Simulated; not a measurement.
1T (CdI2-type) PbI₂, treated with G0W0@HSE06 (plane waves, hard PAW, contour deformation).

The same calculation (at the measured cell, 41.897 Å³/atom) with different numerical settings; throughout: k mesh 3×3×2:

| run | response cutoff (eV) | empty bands | quasiparticle gap on the mesh (eV) | quasiparticle gap at Γ (eV) | rough time |
|---|---|---|---|---|---|
| 1 | 70 | 307 | 3.361 | 4.443 | 5 core-min |
| 2 | 105 | 564 | 3.450 | 4.520 | 9 core-min |
| 3 | 140 | 869 | 3.495 | 4.559 | 20 core-min |
| 4 | 175 | 1214 | 3.520 | 4.578 | 30 core-min |
| 5 | 210 | 1596 | 3.533 | 4.589 | 50 core-min |

In the column quasiparticle gap on the mesh (eV) the first row differs from the last by -0.172 and the next to last by -0.013.

The last row is no converged limit: other settings stay fixed.

Spin–orbit coupling is not included.

Note: filled d or f shells below the valence bands can shift G0W0 gaps through exchange with them, which wasn't tested here. Note: GW on a hybrid start was not checked against another program.

The program is a code for electronic structure.
